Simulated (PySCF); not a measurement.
Input of a run (PBE0-D3(BJ)/def2-SVP geometry optimisation, gas phase (PySCF 2.14.0)), started from GFN2-xTB:
```
{"job": {"xc": "PBE0", "basis": "def2-SVP", "d3": "d3bj", "grid": 1, "kind": "geom"}, "charge": 0, "multiplicity": 2}
C      0.917200    -0.123400    -0.004860
C     -0.470530     0.111430     0.202630
Cl    -1.438150    -1.013620    -0.999620
Cl    -0.985730     1.759750    -0.150390
H      1.450570     0.409550    -0.768760
H      1.400970    -0.939050     0.498250
H     -0.867670    -0.194860     1.168600
```

Output (energies in Eh, forces in Eh/bohr):
```
step   0  E = -997.60676582  max force = 0.026388
step   1  E = -997.60883378  max force = 0.012965
step   2  E = -997.60959498  max force = 0.006413
step   3  E = -997.60973447  max force = 0.003606
step   4  E = -997.60981212  max force = 0.002146
step   5  E = -997.60982606  max force = 0.000451
step   6  E = -997.60983465  max force = 0.000559
step   7  E = -997.60984460  max force = 0.001011
step   8  E = -997.60985535  max force = 0.001066
step   9  E = -997.60986294  max force = 0.000591
step  10  E = -997.60986529  max force = 0.000184
optimisation converged
```

Problem. Summarise the run.

Solution. The energy falls by 8.1 kJ/mol over 11 energy and gradient evaluations, the largest force component goes from 0.0264 to 1.8e-04 Eh/bohr, and the atoms move by 0.068 Å rms after alignment. The bond that changes most is C2–Cl3 (ends: carbon bonded to C, 2 Cl and H; chlorine bonded to C), which shortens by 0.094 Å. Bonds longer at the end by more than 0.005 Å: 5 of 6; shorter: 1. Among the angles that change most is Cl3–C2–Cl4, from 106.1° to 109.8°. Among the dihedrals that turn most is H5–C1–C2–Cl4, from -32° to -45°. The energy never rose by more than 1e-6 Eh on the way. The first step brought 67 % of the lowering.

Problem. What are the final bond lengths?

Solution. C1–C2 1.464 Å, C2–Cl3 1.816 Å, C2–Cl4 1.781 Å, C1–H5 1.092 Å, C1–H6 1.092 Å, C2–H7 1.096 Å. Numbering counts from 1 in the input's order; the species is `C([CH2])(Cl)Cl` [radical].

The run used 79 basis functions and 75 SCF cycles in all. The run took 29 s wall on an Arm Neoverse V2 with one thread (shared host).

Not checked by PBE0-D3(BJ)/def2-SVP frequencies. ⟨S²⟩ = 0.755 (exact for a doublet: 0.75).
